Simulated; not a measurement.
# What each rung costs, and what it gives

The pair of HCl (SMILES Cl, atoms 1–2) and CS2 (SMILES S=C=S, atoms 3–5), both closed shells, in one local arrangement (a lower one may exist), relaxed at PBE0-D4/def2-TZVP:

```json
{"atom": "Cl1", "x (Å)": "-0.3936", "y (Å)": "0.1185", "z (Å)": "-2.5004"}
{"atom": "H2", "x (Å)": "0.3500", "y (Å)": "-0.0503", "z (Å)": "-1.4659"}
{"atom": "S3", "x (Å)": "-1.4310", "y (Å)": "0.2683", "z (Å)": "1.7888"}
{"atom": "C4", "x (Å)": "0.0119", "y (Å)": "-0.0223", "z (Å)": "1.3260"}
{"atom": "S5", "x (Å)": "1.4626", "y (Å)": "-0.3144", "z (Å)": "0.8514"}
```

Interaction energies are counterpoise-corrected; the time is that of the whole pair.

Basis: as named in each row; cores frozen in the correlated methods. B3LYP uses VWN-RPA correlation. Extrapolation: Hartree–Fock as exp(−7.88 √X), correlation as X^−2.97.

Times are rough, for one single point on 4 threads of a shared host (Arm Neoverse V2).

The estimate by CCSD(T) at an estimated basis limit (MP2 extrapolated from triple and quadruple zeta, plus CCSD(T) − MP2 in triple zeta) is -1.75 kcal/mol.

| method | basis | time (s) | interaction energy (kcal/mol) | method less estimate |
| --- | --- | --- | --- | --- |
| HF | STO-3G | under 1 | 0.49 | 2.24 |
| PBE-D4 | STO-3G | under 1 | -2.95 | -1.20 |
| SPW92 | def2-SVP | under 1 | -2.82 | -1.07 |
| PBE-D4 | def2-SVP | under 1 | -2.03 | -0.28 |
| B3LYP-D4 | 6-31G | under 1 | -1.50 | 0.24 |
| PBE0-D4 | def2-SVP | under 1 | -1.80 | -0.05 |
| CCSD(T) | def2-SVP | under 1 | -0.04 | 1.71 |
| revPBE-D4 | def2-TZVPPD | 2 | -2.04 | -0.29 |
| PBE-D4 | def2-TZVPPD | 2 | -2.29 | -0.54 |
| BLYP-D4 | def2-TZVPPD | 2 | -2.00 | -0.25 |
| wB97M-V | def2-SVP | 2 | -1.39 | 0.36 |
| B3LYP-D4 | def2-TZVPPD | 2 | -1.95 | -0.20 |
| HSE06-D4 | def2-TZVPPD | 2 | -2.02 | -0.27 |
| PBE0-D4 | def2-TZVPPD | 2 | -2.02 | -0.27 |
| r2SCAN-D4 | def2-TZVPPD | 4 | -1.80 | -0.05 |
| B2PLYP | def2-TZVPPD | 4 | -0.86 | 0.89 |
| wB97X-V | def2-TZVPPD | 6 | -1.55 | 0.20 |
| B97M-V | def2-TZVPPD | 6 | -1.69 | 0.06 |
| wB97M-V | def2-TZVPPD | 6 | -1.59 | 0.16 |
| MP2 | def2-QZVPPD | 10 | -2.21 | -0.46 |
| CCSD(T) | def2-TZVPPD | 40 | -1.30 | 0.45 |

The T1 diagnostic stays at or below 0.021.
